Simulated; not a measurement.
The gradient vanishes at this geometry of H2S (charge +1), reached from a start meant as [hydrogen sulfide]+.

```xyz
3

S     -1.4140     0.7860     0.0121
H      0.3570    -0.2067    -0.0032
H      1.0570    -0.5794    -0.0087
```
Charge +1, spin multiplicity 4.

Problem. A frequency calculation with PBE/def2-TZVP, unrestricted follows. What does it show?

Solution. Minimum, but no longer hydrogen sulfide: both S–H bonds have broken and an H–H bond has formed, leaving a linear [S···H–H]⁺ complex. Modes (cm⁻¹): 211, 211, 458, 3560. At this level the state lies 71.7 kcal/mol above the bent H2S⁺ found at multiplicity 2. At this point <S²> = 3.75.
